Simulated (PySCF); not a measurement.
## Functional dependence of a UV spectrum

C4H5FO.
SMILES: `O=C1CC(F)C1`

Linear-response calculations in the def2-SVPD basis (PySCF; singlets by full response, triplets Tamm–Dancoff, core orbitals frozen in the response; HF means time-dependent Hartree–Fock). 'Strongest' is the level of largest summed f among the singlets computed (10 roots, of which the last may lack a degenerate partner); it can jump between rows when another state enters that window. S1 is the lowest singlet of each run and needn't be the same state throughout; f(S1) is that of one state. The structure is a single PBE0-D3(BJ)/def2-SVP conformer in the gas phase; no vibrational or solvent corrections.

```tsv
functional	kind	S1 (eV)	f(S1)	strongest (eV)	T1 (eV)	HOMO (eV)	gap (eV)	ionisation energy, ΔSCF (eV)
LDA	LDA	4.00	0.000	7.97	3.55	-6.18	3.76	9.85
B3LYP	global hybrid, 20% exact exchange	4.22	0.000	8.62	3.70	-7.35	5.98	9.88
PBE0	global hybrid, 25% exact exchange	4.26	0.000	8.77	3.69	-7.57	6.48	9.83
BHandHLYP	global hybrid, 50% exact exchange	4.46	0.000	9.24	3.92	-9.08	9.18	9.86
CAM-B3LYP	range-separated hybrid	4.29	0.000	8.98	3.76	-9.03	9.13	9.99
wB97X-D	range-separated hybrid	4.30	0.000	9.02	3.80	-9.47	10.25	9.91
LC-wPBE	range-separated hybrid	4.30	0.000	9.35	3.72	-10.31	11.65	10.07
HF	Hartree–Fock	4.84	0.000	9.21	4.30	-11.39	14.02	not settled
```

Task: What does PBE (GGA) give?

Result: S1 (eV) 4.03, f(S1) 0.000, strongest (eV) 8.03, T1 (eV) 3.51, HOMO (eV) -6.03, gap (eV) 3.82, ionisation energy, ΔSCF (eV) 9.61. S1 runs from 4.00 eV (LDA) to 4.84 eV (HF), a spread of 0.84 eV, while the orbital gap spreads over 10.3 eV. Along PBE (0%), B3LYP (20%), PBE0 (25%), BHandHLYP (50%), HF (100%) S1 rises with the share of exact exchange. −ε(HOMO) comes closest to its own ΔSCF ionisation energy with LC-wPBE (+0.23 eV) and misses most with LDA (-3.67 eV). 'Not settled' means that the ion's SCF failed to converge or may have ended in another state than the lowest.

Run times: 8 timed runs behind this (inputs of 11 atoms) took 10 to 79 s of wall time each (median 39 s), on one thread (processor not recorded). For example: TDDFT HF/def2-SVPD, 10 s; TDDFT LDA/def2-SVPD, 36 s; TDDFT wB97X-D/def2-SVPD, 38 s; TDDFT CAM-B3LYP/def2-SVPD, 40 s; TDDFT PBE/def2-SVPD, 50 s; TDDFT B3LYP/def2-SVPD, 79 s. Each time covers all that its run computed.
